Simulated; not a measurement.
**1T (CdI2-type) CdI2**

Calculation: r²SCAN-D4 (plane waves, PAW).

Numerical settings: plane-wave cutoff 500 eV, 12×12×6 k mesh (along the axes of the cell as run), gaussian smearing 0.02 eV, scalar-relativistic PAW data made under PBE.

Cell (relaxed at this level):

```
CELL_PARAMETERS angstrom
      2.13207    -3.69285     0.00000
      2.13207     3.69285     0.00000
      0.00000     0.00000     6.97439
ATOMIC_POSITIONS crystal
  Cd 0.00000 0.00000 0.00000
  I  0.33333 0.66667 0.24626
  I  0.66667 0.33333 0.75374
```

| Property | Value |
|---|---|
| band gap | 2.82 eV (on the SCF k mesh) |

Spin–orbit coupling is not included; with these elements it can move the gap by several tenths of an eV or more.

Computed values are for the static lattice.

The result took very roughly 6 core-minutes.

The program is a code for electronic structure.
